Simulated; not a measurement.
Si–CH₂⁺, doublet: the ladder up to RCCSDTQ

Geometry: that of the Si–CH2, triplet, kept fixed.

```xyz
4

Si    0.0000    0.0000    0.6502
C     0.0000    0.0000   -1.2146
H     0.0000   -0.9068   -1.8218
H     0.0000    0.9068   -1.8218
```

Basis cc-pVDZ. Correlated methods freeze the noble-gas cores, which leaves 9 electrons in 36 orbitals. Prefix R: restricted or restricted open-shell reference; prefix U: unrestricted. Active spaces: valence = (9e, 10o) chosen from the atoms' valence shells.

Full CI isn't at hand for all of this; RCCSDTQ serves as the reference, and is uncertain by about the last step of the cluster series. The frozen core follows each run's orbitals, which can shift R against U totals by a few meV.

For open shells CISD is restricted-active-space CI with the open shells as a complete middle space.

The UHF ⟨S²⟩ is 0.758, the T1 diagnostic (RCCSD) is 0.0170 and the largest doubles amplitude (RCCSD) is 0.084. The T1 diagnostic (UCCSD) is 0.0159.

```json
{"level": "RHF", "E − E(RCCSDTQ) (kJ/mol)": "563.2", "share of correlation (%)": "0.00", "wall time": "–"}
{"level": "UHF", "E − E(RCCSDTQ) (kJ/mol)": "556.1", "share of correlation (%)": "1.26", "wall time": "–"}
{"level": "RMP2", "E − E(RCCSDTQ) (kJ/mol)": "109.4", "share of correlation (%)": "80.57", "wall time": "–"}
{"level": "UMP2", "E − E(RCCSDTQ) (kJ/mol)": "109.9", "share of correlation (%)": "80.49", "wall time": "–"}
{"level": "CISD", "E − E(RCCSDTQ) (kJ/mol)": "57.0", "share of correlation (%)": "89.88", "wall time": "1.3 s"}
{"level": "RCCSD", "E − E(RCCSDTQ) (kJ/mol)": "18.9", "share of correlation (%)": "96.65", "wall time": "–"}
{"level": "UCCSD", "E − E(RCCSDTQ) (kJ/mol)": "18.7", "share of correlation (%)": "96.68", "wall time": "–"}
{"level": "RCCSD(T)", "E − E(RCCSDTQ) (kJ/mol)": "3.7", "share of correlation (%)": "99.35", "wall time": "3.8 s"}
{"level": "UCCSD(T)", "E − E(RCCSDTQ) (kJ/mol)": "3.7", "share of correlation (%)": "99.35", "wall time": "5 s"}
{"level": "BCCD(T)", "E − E(RCCSDTQ) (kJ/mol)": "3.6", "share of correlation (%)": "99.36", "wall time": "3 s"}
{"level": "RCCSDT", "E − E(RCCSDTQ) (kJ/mol)": "1.0", "share of correlation (%)": "99.82", "wall time": "–"}
{"level": "UCCSDT", "E − E(RCCSDTQ) (kJ/mol)": "1.0", "share of correlation (%)": "99.83", "wall time": "–"}
{"level": "RCCSDT(Q)", "E − E(RCCSDTQ) (kJ/mol)": "0.1", "share of correlation (%)": "99.99", "wall time": "12 s"}
{"level": "UCCSDT(Q)", "E − E(RCCSDTQ) (kJ/mol)": "0.0", "share of correlation (%)": "100.00", "wall time": "13 s"}
{"level": "CASSCF (valence space)", "E − E(RCCSDTQ) (kJ/mol)": "303.9", "share of correlation (%)": "46.04", "wall time": "–"}
{"level": "NEVPT2 (valence space)", "E − E(RCCSDTQ) (kJ/mol)": "76.8", "share of correlation (%)": "86.36", "wall time": "6 s"}
{"level": "MRCISD (valence space)", "E − E(RCCSDTQ) (kJ/mol)": "17.5", "share of correlation (%)": "96.89", "wall time": "–"}
{"level": "MRCISD+Q (valence space)", "E − E(RCCSDTQ) (kJ/mol)": "2.5", "share of correlation (%)": "99.55", "wall time": "14 s (H100)"}
```

The correlation energy at RCCSDTQ, counted from RHF, is -5.838 eV. That run took 32 s on 2 threads of AMD EPYC 7R13 with a shared H100 80 GB, shared host.

Times hold each run's SCF and search for its determinant on a shared host, so for small cases they say little of a method's own cost; rows without a card ran on 1 thread of AMD EPYC 7R13.

Natural occupations of CASSCF (valence space) about the gap: 1.981 1.977 1.976 1.907 0.993 0.062 0.036 0.028 0.020 0.020; effectively unpaired electrons, Σ n²(2−n)², 1.06.
